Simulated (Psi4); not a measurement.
# M06-L/cc-pVTZ run of LiF (SMILES [Li][F])

What is the energy change on altering one bond length of LiF at M06-L/cc-pVTZ? 

The results are computed with Psi4 1.11.

1 further run of the same task is left out (it didn't finish).

**1. The molecule**

LiF: 2 atoms, total charge 0, spin state singlet. SMILES: `[Li][F]`. The coordinates come from a PBE0-D4/def2-TZVP relaxation.

Bond lengths: Li1–F2 1.560 Å.

**2. Energy and gradient at M06-L/cc-pVTZ**

fli.xyz

```xyz
2
FLi
Li    -0.664430     0.218370    -0.344950
F      0.664430    -0.218370     0.344950
```

run.py

```python
import psi4

psi4.set_memory('2200 MB')
psi4.set_num_threads(1)
psi4.core.set_output_file('output.dat', False)

with open('fli.xyz') as f:
    atoms = ''.join(f.readlines()[2:])
mol = psi4.geometry('0 1\n' + atoms + 'symmetry c1\nno_reorient\nno_com')

options = {'basis': 'cc-pVTZ', 'reference': 'rks', 'puream': True, 'e_convergence': 1e-09, 'd_convergence': 1e-08, 'scf_type': 'pk', 'dft_radial_points': 99, 'dft_spherical_points': 590}
psi4.set_options(options)

result, w = psi4.gradient('M06-L', molecule=mol, return_wfn=True)
print('gradient / Eh bohr^-1')
print(result.np.round(6))
print(f'energy = {w.energy():.10f} Eh')
```

Launch:

```bash
python run.py
```

output.dat:

```text
[...]
  Running in c1 symmetry.
[...]
  Nuclear repulsion =    9.160769998843989
[...]
  Multiplicity = 1
[...]
  Nalpha       = 6
  Nbeta        = 6
[...]
    Number of basis functions: 60
[...]
   @RKS iter   1:  -107.28505842034308   -3.12738e-01   1.15123e-02 DIIS/ADIIS
[...]
   @RKS iter  10:  -107.45153963658834   -4.46221e-12   4.55853e-09 DIIS
[...]
    Orbital Energies [Eh]
    ---------------------
    Doubly Occupied:
       1A    -24.330385     2A     -1.919075     3A     -0.971711
       4A     -0.239289     5A     -0.226927     6A     -0.226927
[...]
  @RKS Final Energy:  -107.45153963658834
   => Energetics <=
    Nuclear Repulsion Energy =              9.1607699988439890
    One-Electron Energy =                -169.3608351795305396
    Two-Electron Energy =                  65.1880864086053293
    DFT Exchange-Correlation Energy =     -12.4395608645071150
    Empirical Dispersion Energy =           0.0000000000000000
    VV10 Nonlocal Energy =                  0.0000000000000000
    Total Energy =                       -107.4515396365883362
[...]
 Multipole Moments:
 ------------------------------------------------------------------------------------
     Multipole            Electronic (a.u.)      Nuclear  (a.u.)        Total (a.u.)
 ------------------------------------------------------------------------------------
 L = 1.  Multiply by 2.5417464519 to convert [e a0] to [Debye]
 Dipole X            :         -9.6101685            7.5335444           -2.0766241
 Dipole Y            :          3.1584553           -2.4759570            0.6824984
 Dipole Z            :         -4.9892805            3.9111662           -1.0781143
 Magnitude           :                                                    2.4373145
[...]
  -Total Gradient:
     Atom            X                  Y                   Z
    ------   -----------------  -----------------  -----------------
       1        0.004589211392    -0.001508279415     0.002382566214
       2       -0.004591732078     0.001509107858    -0.002383874871
[...]
```

The script printed:

```text
gradient / Eh bohr^-1
[[ 0.004589 -0.001508  0.002383]
 [-0.004592  0.001509 -0.002384]]
energy = -107.4515396366 Eh
```

Run time: 19 s. Hardware: 1 thread of Intel Xeon at 2.50GHz (Skylake/Cascade Lake), shared host; peak memory 0.77 GiB.

**3. The distorted shape, same level**

fli.json

```json
{
  "schema_name": "qcschema_input",
  "schema_version": 1,
  "molecule": {
    "schema_name": "qcschema_molecule",
    "schema_version": 2,
    "symbols": ["Li", "F"],
    "geometry": [-1.63223393, 0.536446, -0.84740233, 1.25559073, -0.41265949, 0.65186103],
    "molecular_charge": 0,
    "molecular_multiplicity": 1,
    "fix_symmetry": "c1"
  },
  "driver": "gradient",
  "model": {
    "method": "m06-l",
    "basis": "cc-pVTZ"
  },
  "keywords": {
    "puream": true,
    "e_convergence": 1e-09,
    "d_convergence": 1e-08,
    "scf_type": "pk",
    "dft_radial_points": 99,
    "dft_spherical_points": 590,
    "scf_properties": ["MULLIKEN_CHARGES", "WIBERG_LOWDIN_INDICES", "QUADRUPOLE"]
  }
}
```

Launch:

```bash
psi4 --qcschema fli.json -n 1 --memory 2200MB
```

stdout:

```text
[...]
  Running in c1 symmetry.
[...]
  Nuclear repulsion =    7.965980216109052
[...]
  Multiplicity = 1
[...]
  Nalpha       = 6
  Nbeta        = 6
[...]
    Number of basis functions: 60
[...]
   @RKS iter   1:  -107.28069726393706   -3.17605e-01   1.11529e-02 ADIIS/DIIS
[...]
   @RKS iter  10:  -107.44217843757392   -2.14726e-11   7.67377e-09 DIIS
[...]
    Orbital Energies [Eh]
    ---------------------
    Doubly Occupied:
       1A    -24.315487     2A     -1.950455     3A     -0.947261
       4A     -0.219589     5A     -0.202811     6A     -0.202811
[...]
  @RKS Final Energy:  -107.44217843757392
   => Energetics <=
    Nuclear Repulsion Energy =              7.9659802161090516
    One-Electron Energy =                -167.1225838233311549
    Two-Electron Energy =                  64.1216765477259685
    DFT Exchange-Correlation Energy =     -12.4072513780777811
    Empirical Dispersion Energy =           0.0000000000000000
    VV10 Nonlocal Energy =                  0.0000000000000000
    Total Energy =                       -107.4421784375739151
[...]
 Multipole Moments:
 ------------------------------------------------------------------------------------
     Multipole            Electronic (a.u.)      Nuclear  (a.u.)        Total (a.u.)
 ------------------------------------------------------------------------------------
 L = 1.  Multiply by 2.5417464519 to convert [e a0] to [Debye]
 Dipole X            :         -0.0000000            0.0000000           -0.0000000
 Dipole Y            :         -0.0000000           -0.0000000           -0.0000000
 Dipole Z            :         -3.6074591            0.8011291           -2.8063300
 Magnitude           :                                                    2.8063300
 L = 2.  Multiply by 1.3450342976 to convert [e a0^2] to [Debye ang]
 Quadrupole XX       :         -5.5878854            0.0000000           -5.5878854
 Quadrupole XY       :         -0.0000000           -0.0000000           -0.0000000
[...]
  Mulliken Charges: (a.u.)
   Center  Symbol    Alpha    Beta     Spin     Total
       1    LI     1.24811  1.24811  0.00000  0.50379
       2     F     4.75189  4.75189  0.00000 -0.50379
   Total alpha =  6.00000, Total beta =  6.00000, Total charge =  0.00000
  Wiberg Bond Indices using Orthogonal Lowdin Orbitals:
[...]
  -Total Gradient:
     Atom            X                  Y                   Z
    ------   -----------------  -----------------  -----------------
       1        0.000000000000    -0.000000000000    -0.038797201875
       2       -0.000000000000     0.000000000000     0.038647119101
[...]
```

The result, in JSON:

```text
{
 "driver": "gradient",
 "model": {
  "method": "m06-l",
  "basis": "cc-pVTZ"
 },
 "success": true,
 "return_result": [1.2478206648132726e-14, -8.615836326755588e-15, -0.038797201875011164, -5.5922414997134836e-14, 4.586227084703666e-14, 0.03864711910131327],
 "properties": {
  "calcinfo_nbasis": 60,
  "calcinfo_nmo": 60,
  "calcinfo_nalpha": 6,
  "calcinfo_nbeta": 6,
  "calcinfo_natom": 2,
  "nuclear_repulsion_energy": 7.965980216109052,
  "return_energy": -107.44217843757392,
  "return_gradient": [1.2478206648132726e-14, -8.615836326755588e-15, -0.038797201875011164, -5.5922414997134836e-14, 4.586227084703666e-14, 0.03864711910131327],
  "scf_one_electron_energy": -167.12258382333115,
  "scf_two_electron_energy": 64.12167654772597,
  "scf_xc_energy": -12.407251378077781,
  "scf_dipole_moment": [-2.1415700985185056e-14, -1.694820601408647e-14, -2.8063299890023385],
  "scf_total_energy": -107.44217843757392,
  "scf_total_gradient": [1.2478206648132726e-14, -8.615836326755588e-15, -0.038797201875011164, -5.5922414997134836e-14, 4.586227084703666e-14, 0.03864711910131327],
  "scf_iterations": 10
 }
}
```

It took 17 s on 1 thread of Intel Xeon at 2.50GHz (Skylake/Cascade Lake), shared host; peak memory 0.76 GiB.

**4. Results**

At M06-L/cc-pVTZ:

| quantity | value |
| --- | --- |
| first shape: total energy | -107.45154 Eh |
| first shape: dipole moment | 6.20 D |
| first shape: HOMO energy | -6.17 eV |
| first shape: LUMO energy | -1.65 eV |
| first shape: HOMO–LUMO gap | 4.53 eV |
| first shape: largest force on an atom | 0.277 eV/Å |
| distorted shape: total energy | -107.44218 Eh |
| distorted shape: dipole moment | 7.13 D |
| distorted shape: HOMO energy | -5.52 eV |
| distorted shape: LUMO energy | -1.86 eV |
| distorted shape: HOMO–LUMO gap | 3.66 eV |
| distorted shape: largest force on an atom | 1.995 eV/Å |
| energy change with the Li1–F2 bond stretched from 1.560 to 1.794 Å | 0.255 eV |

With the Li1–F2 bond stretched from 1.560 to 1.794 Å the energy rises by 0.25 eV (24.6 kJ/mol). The first shape isn't relaxed at this level, so the change isn't measured from a minimum. The largest force (first shape) is 0.28 eV/Å: the shape isn't a stationary point for this species at this level.
